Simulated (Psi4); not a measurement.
# NH3 (ammonia) at r2SCAN/cc-pVDZ

What is the vertical electron affinity of NH3 (ammonia) at r2SCAN/cc-pVDZ? 

The results are computed with Psi4 1.11.

4 further runs of the same task are left out: 4 set aside as unsound or not needed. Runs told in other sessions of the task aren't counted.

## Step 1: Starting point

NH3: 4 atoms, total charge 0, spin state singlet. SMILES: `N`. Geometry: relaxed at PBE0-D4/def2-TZVP.

Bond lengths: N1–H2 1.013 Å, N1–H3 1.013 Å, N1–H4 1.013 Å. Angles: H2–N1–H3 107.1°, H2–N1–H4 107.1°, H3–N1–H4 107.1°.

## Step 2: A single-point energy at r2SCAN/cc-pVDZ

calc.in reads:

```
memory 1600 mb

molecule m {
  0 1
  N     -0.069910     0.249470     0.110930
  H      0.490470    -0.301820     0.749180
  H     -0.887480    -0.301940    -0.118910
  H      0.466920     0.354280    -0.741200
  symmetry c1
}

set {
  basis                cc-pVDZ
  puream               true
  scf_type             pk
  dft_radial_points    50
  dft_spherical_points 194
}

energy('r2scan')
print_variables()
```

Command:

```console
$ psi4 -n 1 calc.in calc.out
```

calc.out:

```text
Psi4 1.11 release

   => Loading Basis Set <=

    Name: CC-PVDZ
    Role: ORBITAL
    Keyword: BASIS

         ---------------------------------------------------------
                                   SCF
                              RKS Reference
                        1 Threads,   1525 MiB Core
         ---------------------------------------------------------

  ==> Geometry <==

    Molecular point group: c1
    Full point group: C1

    Geometry (in Angstrom), charge = 0, multiplicity = 1:

       Center              X                  Y                   Z               Mass
    ------------   -----------------  -----------------  -----------------  -----------------
         N           -0.016552279052     0.059066491715     0.026264401591    14.003074004430
         H            0.543827720948    -0.492223508285     0.664514401591     1.007825032230
         H           -0.834122279052    -0.492343508285    -0.203575598409     1.007825032230
         H            0.520277720948     0.163876491715    -0.825865598409     1.007825032230

  Running in c1 symmetry.

  Rotational constants: A =      9.98899  B =      9.98872  C =      6.30654 [cm^-1]
  Rotational constants: A = 299462.26821  B = 299454.39360  C = 189065.44340 [MHz]
  Nuclear repulsion =   11.949539011427511

  Charge       = 0
  Multiplicity = 1
  Electrons    = 10
  Nalpha       = 5
  Nbeta        = 5

  ==> Algorithm <==

  SCF Algorithm Type is PK.
  DIIS enabled.
  MOM disabled.
  Fractional occupation disabled.
  Guess Type is SAD.
  Energy threshold   = 1.00e-06
  Density threshold  = 1.00e-06
  Integral threshold = 1.00e-12

  ==> Primary Basis <==

  Basis Set: CC-PVDZ
    Blend: CC-PVDZ
    Number of shells: 15
    Number of basis functions: 29
    Number of Cartesian functions: 30
    Spherical Harmonics?: true
    Max angular momentum: 2

  ==> DFT Potential <==

   => LibXC <=

    Version 7.1.2

   => Composite Functional: R2SCAN <=

    r2SCAN Meta-GGA XC Functional  (0.1021/acs.jpclett.0c02405)

    Deriv               =              1
    GGA                 =           TRUE
    Meta                =           TRUE

    Exchange Hybrid     =          FALSE
    MP2 Hybrid          =          FALSE

   => Exchange Functionals <=

    1.0000   XC_MGGA_X_R2SCAN

   => Correlation Functionals <=

    1.0000   XC_MGGA_C_R2SCAN

   => LibXC Density Thresholds  <==

    XC_MGGA_C_R2SCAN:  1.00E-15
    XC_MGGA_X_R2SCAN:  1.00E-11

   => Molecular Quadrature <=

    Radial Scheme          =       TREUTLER
    Pruning Scheme         =           NONE
    Nuclear Scheme         =       TREUTLER

    Blocking Scheme        =         OCTREE
    BS radius alpha        =              1
    Pruning alpha          =              1
    Radial Points          =             50
    Spherical Points       =            194
    Total Points           =          38233
    Total Blocks           =            351
    Max Points             =            255
    Max Functions          =             29
    Weights Tolerance      =       1.00E-15

  ==> Integral Setup <==

  Using in-core PK algorithm.
   Calculation information:
      Number of atoms:                   4
      Number of AO shells:              15
      Number of primitives:             37
      Number of atomic orbitals:        30
      Number of basis functions:        29

      Integral cutoff                 1.00e-12
      Number of threads:                 1

  Performing in-core PK
  Using 189660 doubles for integral storage.
  We computed 7260 shell quartets total.
  Whereas there are 7260 unique shell quartets.

  ==> DiskJK: Disk-Based J/K Matrices <==

    J tasked:                  Yes
    K tasked:                   No
    wK tasked:                  No
    Memory [MiB]:             1060
    Schwarz Cutoff:          1E-12

  Cached 100.0% of DFT collocation blocks in 0.081 [GiB].

  Minimum eigenvalue in the overlap matrix is 2.9488330442E-02.
  Reciprocal condition number of the overlap matrix is 6.6977944415E-03.
    Using symmetric orthogonalization.

  ==> Pre-Iterations <==

  SCF Guess: Superposition of Atomic Densities via on-the-fly atomic UHF (no occupation information).

   -------------------------
    Irrep   Nso     Nmo
   -------------------------
     A         29      29
   -------------------------
    Total      29      29
   -------------------------

  ==> Iterations <==

                        Total Energy        Delta E     RMS |[F,P]|

   @RKS iter SAD:   -56.17842163840913   -5.61784e+01   0.00000e+00
   @RKS iter   1:   -56.29982932325108   -1.21408e-01   2.46877e-02 DIIS/ADIIS
   @RKS iter   2:   -56.09483204717621    2.04997e-01   3.21940e-02 DIIS/ADIIS
   @RKS iter   3:   -56.51775194868060   -4.22920e-01   9.45552e-04 DIIS/ADIIS
   @RKS iter   4:   -56.51801696218783   -2.65014e-04   1.08592e-04 DIIS/ADIIS
   @RKS iter   5:   -56.51802068379664   -3.72161e-06   1.27698e-05 DIIS
   @RKS iter   6:   -56.51802074281470   -5.90181e-08   2.13853e-06 DIIS
   @RKS iter   7:   -56.51802074464549   -1.83079e-09   1.94234e-07 DIIS
  Energy and wave function converged.

  ==> Post-Iterations <==

   Electrons on quadrature grid:
      Ntotal   =    9.9999794925 ; deviation = -2.051e-05

    Orbital Energies [Eh]
    ---------------------

    Doubly Occupied:

       1A    -14.138680     2A     -0.804217     3A     -0.414406
       4A     -0.414402     5A     -0.211060

    Virtual:

       6A      0.077259     7A      0.166418     8A      0.166420
       9A      0.530602    10A      0.530613    11A      0.653954
      12A      0.751006    13A      0.858600    14A      0.858604
      15A      1.072622    16A      1.072640    17A      1.161986
      18A      1.510516    19A      1.685467    20A      1.724795
      21A      1.724822    22A      2.023947    23A      2.023955
      24A      2.273521    25A      2.545187    26A      2.545221
      27A      2.684948    28A      3.008236    29A      3.008255

    Final Occupation by Irrep:
              A
    DOCC [     5 ]
    NA   [     5 ]
    NB   [     5 ]

  @RKS Final Energy:   -56.51802074464549

   => Energetics <=

    Nuclear Repulsion Energy =             11.9495390114275111
    One-Electron Energy =                 -99.7446552517864120
    Two-Electron Energy =                  39.2912464817929319
    DFT Exchange-Correlation Energy =      -8.0141509860795122
    Empirical Dispersion Energy =           0.0000000000000000
    VV10 Nonlocal Energy =                  0.0000000000000000
    Total Energy =                        -56.5180207446454901

Computation Completed

Properties will be evaluated at   0.000000,   0.000000,   0.000000 [a0]

Properties computed using the SCF density matrix

 Multipole Moments:

 ------------------------------------------------------------------------------------
     Multipole            Electronic (a.u.)      Nuclear  (a.u.)        Total (a.u.)
 ------------------------------------------------------------------------------------

 L = 1.  Multiply by 2.5417464519 to convert [e a0] to [Debye]
 Dipole X            :         -0.0601353            0.2156503            0.1555149
 Dipole Y            :          0.2145559           -0.7695439           -0.5549880
 Dipole Z            :          0.0954030           -0.3421840           -0.2467810
 Magnitude           :                                                    0.6269748

 ------------------------------------------------------------------------------------

	total time  =          3 seconds =       0.05 minutes

  Variable Map:
  ----------------------------------------------------------------------------
  "CURRENT ENERGY"              =>     -56.518020744645
  "CURRENT REFERENCE ENERGY"    =>     -56.518020744645
  "DD SOLVATION ENERGY"         =>       0.000000000000
  "DFT FUNCTIONAL TOTAL ENERGY" =>     -56.518020744645
  "DFT TOTAL ENERGY"            =>     -56.518020744645
  "DFT VV10 ENERGY"             =>       0.000000000000
  "DFT XC ENERGY"               =>      -8.014150986080
  "GRID ELECTRONS ALPHA"        =>       4.999989746238
  "GRID ELECTRONS BETA"         =>       4.999989746238
  "GRID ELECTRONS TOTAL"        =>       9.999979492475
  "NUCLEAR REPULSION ENERGY"    =>      11.949539011428
  "ONE-ELECTRON ENERGY"         =>     -99.744655251786
  "PCM POLARIZATION ENERGY"     =>       0.000000000000
  "PE ENERGY"                   =>       0.000000000000
  "SCF ITERATION ENERGY"        =>     -56.518020744645
  "SCF ITERATIONS"              =>       7.000000000000
  "SCF TOTAL ENERGY"            =>     -56.518020744645
  "TWO-ELECTRON ENERGY"         =>      39.291246481793
  "XC GRID RADIAL POINTS"       =>      50.000000000000
  "XC GRID SPHERICAL POINTS"    =>     194.000000000000
  "XC GRID TOTAL POINTS"        =>   38233.000000000000

  Array Variable Map:
  ----------------------------------------------------------------------------
  "CURRENT DIPOLE"              =>       0.155514948889 ... -0.246781006429 1 by 3
  "SCF DIPOLE"                  =>       0.155514948889 ... -0.246781006429 1 by 3
  "SCF TOTAL ENERGIES"          =>     -56.178421638409 ... -56.518020744645 1 by 8

    Psi4 run time: 0:00:02.65
```

Wall time 4.8 s (1 thread of Intel Xeon Platinum 8259CL at 2.50GHz (Skylake/Cascade Lake), shared host); peak memory 0.29 GiB.

## Step 3: The doublet anion at the same level

calc.in reads:

```
memory 1600 mb

molecule {
  -1 2
  N     -0.069910     0.249470     0.110930
  H      0.490470    -0.301820     0.749180
  H     -0.887480    -0.301940    -0.118910
  H      0.466920     0.354280    -0.741200
  units angstrom
  symmetry c1
}

set {
  reference            uks
  puream               true
  scf_type             pk
  dft_radial_points    50
  dft_spherical_points 194
  maxiter              100
}

e_tot, wfn = energy('r2scan/cc-pVDZ', return_wfn=True)
print_variables()
```

Command:

```console
$ psi4 -n 1 calc.in calc.out
```

calc.out:

```text
Psi4 1.11 release

   => Loading Basis Set <=

    Name: CC-PVDZ
    Role: ORBITAL
    Keyword: BASIS

         ---------------------------------------------------------
                                   SCF
                              UKS Reference
                        1 Threads,   1525 MiB Core
         ---------------------------------------------------------

  ==> Geometry <==

    Molecular point group: c1
    Full point group: C1

    Geometry (in Angstrom), charge = -1, multiplicity = 2:

       Center              X                  Y                   Z               Mass
    ------------   -----------------  -----------------  -----------------  -----------------
         N           -0.016552279052     0.059066491715     0.026264401591    14.003074004430
         H            0.543827720948    -0.492223508285     0.664514401591     1.007825032230
         H           -0.834122279052    -0.492343508285    -0.203575598409     1.007825032230
         H            0.520277720948     0.163876491715    -0.825865598409     1.007825032230

  Running in c1 symmetry.

  Rotational constants: A =      9.98899  B =      9.98872  C =      6.30654 [cm^-1]
  Rotational constants: A = 299462.26821  B = 299454.39360  C = 189065.44340 [MHz]
  Nuclear repulsion =   11.949539011427511

  Charge       = -1
  Multiplicity = 2
  Electrons    = 11
  Nalpha       = 6
  Nbeta        = 5

  ==> Algorithm <==

  SCF Algorithm Type is PK.
  DIIS enabled.
  MOM disabled.
  Fractional occupation disabled.
  Guess Type is SAD.
  Energy threshold   = 1.00e-06
  Density threshold  = 1.00e-06
  Integral threshold = 1.00e-12

  ==> Primary Basis <==

  Basis Set: CC-PVDZ
    Blend: CC-PVDZ
    Number of shells: 15
    Number of basis functions: 29
    Number of Cartesian functions: 30
    Spherical Harmonics?: true
    Max angular momentum: 2

  ==> DFT Potential <==

   => LibXC <=

    Version 7.1.2

   => Composite Functional: R2SCAN <=

    r2SCAN Meta-GGA XC Functional  (0.1021/acs.jpclett.0c02405)

    Deriv               =              1
    GGA                 =           TRUE
    Meta                =           TRUE

    Exchange Hybrid     =          FALSE
    MP2 Hybrid          =          FALSE

   => Exchange Functionals <=

    1.0000   XC_MGGA_X_R2SCAN

   => Correlation Functionals <=

    1.0000   XC_MGGA_C_R2SCAN

   => LibXC Density Thresholds  <==

    XC_MGGA_C_R2SCAN:  1.00E-15
    XC_MGGA_X_R2SCAN:  1.00E-11

   => Molecular Quadrature <=

    Radial Scheme          =       TREUTLER
    Pruning Scheme         =           NONE
    Nuclear Scheme         =       TREUTLER

    Blocking Scheme        =         OCTREE
    BS radius alpha        =              1
    Pruning alpha          =              1
    Radial Points          =             50
    Spherical Points       =            194
    Total Points           =          38233
    Total Blocks           =            351
    Max Points             =            255
    Max Functions          =             29
    Weights Tolerance      =       1.00E-15

  ==> Integral Setup <==

  Using in-core PK algorithm.
   Calculation information:
      Number of atoms:                   4
      Number of AO shells:              15
      Number of primitives:             37
      Number of atomic orbitals:        30
      Number of basis functions:        29

      Integral cutoff                 1.00e-12
      Number of threads:                 1

  Performing in-core PK
  Using 189660 doubles for integral storage.
  We computed 7260 shell quartets total.
  Whereas there are 7260 unique shell quartets.

  ==> DiskJK: Disk-Based J/K Matrices <==

    J tasked:                  Yes
    K tasked:                   No
    wK tasked:                  No
    Memory [MiB]:             1060
    Schwarz Cutoff:          1E-12

  Cached 100.0% of DFT collocation blocks in 0.081 [GiB].

  Minimum eigenvalue in the overlap matrix is 2.9488330442E-02.
  Reciprocal condition number of the overlap matrix is 6.6977944415E-03.
    Using symmetric orthogonalization.

  ==> Pre-Iterations <==

  SCF Guess: Superposition of Atomic Densities via on-the-fly atomic UHF (no occupation information).

   -------------------------
    Irrep   Nso     Nmo
   -------------------------
     A         29      29
   -------------------------
    Total      29      29
   -------------------------

  ==> Iterations <==

                        Total Energy        Delta E     RMS |[F,P]|

   @UKS iter SAD:   -56.17842163840913   -5.61784e+01   0.00000e+00
   @UKS iter   1:   -56.05066580823581    1.27756e-01   2.87274e-02 ADIIS/DIIS
   @UKS iter   2:   -55.66731313765075    3.83353e-01   3.96447e-02 ADIIS/DIIS
   @UKS iter   3:   -56.36904877709574   -7.01736e-01   1.90345e-03 ADIIS/DIIS
   @UKS iter   4:   -56.37019078496576   -1.14201e-03   2.75871e-04 ADIIS/DIIS
   @UKS iter   5:   -56.37022432272352   -3.35378e-05   5.24718e-05 DIIS
   @UKS iter   6:   -56.37022597727496   -1.65455e-06   1.44564e-05 DIIS
   @UKS iter   7:   -56.37022620282858   -2.25554e-07   3.32539e-06 DIIS
   @UKS iter   8:   -56.37022621133957   -8.51099e-09   3.91464e-07 DIIS
  Energy and wave function converged.

  ==> Post-Iterations <==

   Electrons on quadrature grid:
      Nalpha   =    5.9999807932 ; deviation = -1.921e-05
      Nbeta    =    4.9999890974 ; deviation = -1.090e-05
      Ntotal   =   10.9999698906 ; deviation = -3.011e-05

   @Spin Contamination Metric:   3.579678873E-03
   @S^2 Expected:                7.500000000E-01
   @S^2 Observed:                7.535796789E-01
   @S   Expected:                5.000000000E-01
   @S   Observed:                5.000000000E-01

    Orbital Energies [Eh]
    ---------------------

    Alpha Occupied:

       1A    -13.842634     2A     -0.522683     3A     -0.139847
       4A     -0.139841     5A      0.055480     6A      0.241956

    Alpha Virtual:

       7A      0.333637     8A      0.333642     9A      0.774446
      10A      0.774460    11A      0.892434    12A      1.004094
      13A      1.088365    14A      1.088391    15A      1.355093
      16A      1.355108    17A      1.417218    18A      1.790927
      19A      1.953491    20A      1.995804    21A      1.995823
      22A      2.293782    23A      2.293784    24A      2.540170
      25A      2.812701    26A      2.812716    27A      2.954457
      28A      3.269765    29A      3.269802

    Beta Occupied:

       1A    -13.837244     2A     -0.511087     3A     -0.129331
       4A     -0.129325     5A      0.062809

    Beta Virtual:

       6A      0.321704     7A      0.405239     8A      0.405252
       9A      0.793601    10A      0.793617    11A      0.927997
      12A      1.016812    13A      1.114006    14A      1.114026
      15A      1.354863    16A      1.354873    17A      1.428811
      18A      1.794362    19A      1.964146    20A      2.004112
      21A      2.004163    22A      2.303262    23A      2.303284
      24A      2.561231    25A      2.828712    26A      2.828757
      27A      2.963525    28A      3.282712    29A      3.282747

    Final Occupation by Irrep:
              A
    DOCC [     5 ]
    SOCC [     1 ]
    NA   [     6 ]
    NB   [     5 ]

  @UKS Final Energy:   -56.37022621133957

   => Energetics <=

    Nuclear Repulsion Energy =             11.9495390114275111
    One-Electron Energy =                -102.3969703144393293
    Two-Electron Energy =                  42.2916692566023045
    DFT Exchange-Correlation Energy =      -8.2144641649300514
    Empirical Dispersion Energy =           0.0000000000000000
    VV10 Nonlocal Energy =                  0.0000000000000000
    Total Energy =                        -56.3702262113395705

  UHF NO Occupations:
  HONO-2 :    4  A 1.9992181
  HONO-1 :    5  A 1.9992172
  HONO-0 :    6  A 1.0000000
  LUNO+0 :    7  A 0.0007828
  LUNO+1 :    8  A 0.0007819
  LUNO+2 :    9  A 0.0002202
  LUNO+3 :   10  A 0.0000056

Computation Completed

Properties will be evaluated at   0.000000,   0.000000,   0.000000 [a0]

Properties computed using the SCF density matrix

 Multipole Moments:

 ------------------------------------------------------------------------------------
     Multipole            Electronic (a.u.)      Nuclear  (a.u.)        Total (a.u.)
 ------------------------------------------------------------------------------------

 L = 1.  Multiply by 2.5417464519 to convert [e a0] to [Debye]
 Dipole X            :         -0.2573333            0.2156503           -0.0416831
 Dipole Y            :          0.9173160           -0.7695439            0.1477722
 Dipole Z            :          0.4080194           -0.3421840            0.0658354
 Magnitude           :                                                    0.1670580

 ------------------------------------------------------------------------------------

	total time  =          5 seconds =       0.08 minutes

  Variable Map:
  ----------------------------------------------------------------------------
  "CURRENT ENERGY"              =>     -56.370226211340
  "CURRENT REFERENCE ENERGY"    =>     -56.370226211340
  "DD SOLVATION ENERGY"         =>       0.000000000000
  "DFT FUNCTIONAL TOTAL ENERGY" =>     -56.370226211340
  "DFT TOTAL ENERGY"            =>     -56.370226211340
  "DFT VV10 ENERGY"             =>       0.000000000000
  "DFT XC ENERGY"               =>      -8.214464164930
  "GRID ELECTRONS ALPHA"        =>       5.999980793153
  "GRID ELECTRONS BETA"         =>       4.999989097421
  "GRID ELECTRONS TOTAL"        =>      10.999969890574
  "NUCLEAR REPULSION ENERGY"    =>      11.949539011428
  "ONE-ELECTRON ENERGY"         =>    -102.396970314439
  "PCM POLARIZATION ENERGY"     =>       0.000000000000
  "PE ENERGY"                   =>       0.000000000000
  "SCF ITERATION ENERGY"        =>     -56.370226211340
  "SCF ITERATIONS"              =>       8.000000000000
  "SCF TOTAL ENERGY"            =>     -56.370226211340
  "TWO-ELECTRON ENERGY"         =>      42.291669256602
  "XC GRID RADIAL POINTS"       =>      50.000000000000
  "XC GRID SPHERICAL POINTS"    =>     194.000000000000
  "XC GRID TOTAL POINTS"        =>   38233.000000000000

  Array Variable Map:
  ----------------------------------------------------------------------------
  "CURRENT DIPOLE"              =>      -0.041683065303 ... 0.065835395239 1 by 3
  "SCF DIPOLE"                  =>      -0.041683065303 ... 0.065835395239 1 by 3
  "SCF TOTAL ENERGIES"          =>     -56.178421638409 ... -56.370226211340 1 by 9

    Psi4 run time: 0:00:05.28
```

Wall time 7.8 s (1 thread of Intel Xeon Platinum 8259CL at 2.50GHz (Skylake/Cascade Lake), shared host); peak memory 0.3 GiB.

## Step 4: Summary of results

Level: r2SCAN/cc-pVDZ.

```
                                         quantity         value
                        singlet NH3: total energy  -56.51802 Eh
                       singlet NH3: dipole moment        1.59 D
                         singlet NH3: HOMO energy      -5.74 eV
                         singlet NH3: LUMO energy       2.10 eV
                       singlet NH3: HOMO–LUMO gap       7.85 eV
                      doublet anion: total energy  -56.37023 Eh
doublet anion: HOMO energy (highest over α and β)       6.58 eV
 doublet anion: LUMO energy (lowest over α and β)       8.75 eV
                              doublet anion: ⟨S²⟩         0.754
vertical electron affinity (to the doublet anion)     -4.022 eV
```

In words: The anion lies 4.02 eV (388 kJ/mol) above the neutral: the electron isn't bound at this level, and such a value depends on the basis. Without diffuse functions anions come out too high. The HOMO (doublet anion) lies at positive energy, 6.58 eV, from the functional's self-interaction, a short basis or an electron that isn't bound; only total energies against the neutral tell.
